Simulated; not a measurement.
The structure below was handed to an optimiser as a first guess. BCl3 (intended: SMILES ClB(Cl)Cl), every atom displaced at random, sigma 0.40 A.

```xyz
4

B      0.0389     0.2429     1.2590
Cl     1.1993     0.1567    -1.1539
Cl    -0.3712    -0.8485     0.9262
Cl    -0.8670     0.4489    -1.0312
```
Charge 0, spin multiplicity 1.

Level of theory: PBE/def2-TZVP, restricted as run.

After 16 energy evaluations the energy has fallen by 9.93 eV and it ends as a complex of BCl + Cl2 (closest contact B1···Cl2 3.8 Å). Against the start: No longer counted as bonds: Cl3–Cl4 (2.40 → 4.28 Å). The end point (Cs): very flat minimum (lowest mode 19 cm⁻¹; its symmetry is not resolved).

Final geometry:
```xyz
4

B     -0.0075     0.2621     1.8129
Cl     1.2009     0.3186    -1.7584
Cl    -0.4559    -1.4122     1.7892
Cl    -0.7376     0.8314    -1.8436
```

Another start of this set ends 6.20 eV lower at this level (the intended structure, SMILES ClB(Cl)Cl; D3h). Distances between the pieces and their soft modes are only loosely converged. Bonds are judged by distance (1.2 times the sum of covalent radii, 1.32 for bridging hydrogen, 1.5 where pieces are held stiffly; atoms across a flat four-ring of two O, N, S or halogen bridges, and doubly bridged s-block atoms, are not joined).
